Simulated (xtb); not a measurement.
C3H3, doublet, at a GFN2-xTB geometry.

Here is a job for xtb.
```
$ xtb mol.xyz --gfn 0 --chrg 0 --uhf 1 --json

# file mol.xyz
6

C      0.00140388    -0.01899720     0.10918779
C      0.01684836    -0.22799011     1.31038999
C     -0.01571971     0.21271738    -1.22260886
H      0.03012627    -0.40766541     2.34308704
H      0.89984787     0.24626573    -1.78481618
H     -0.94516933     0.36701923    -1.74008438
```

Problem. Estimate the partial charges in atom order that GFN0-xTB in xtb 6.7.1 returns for this input.

Solution. C1 0.10, C2 -0.29, C3 -0.33, H4 0.19, H5 0.16, H6 0.16

Problem. Estimate the total energy that GFN0-xTB returns for this input.

Solution. -7.890296 Ha
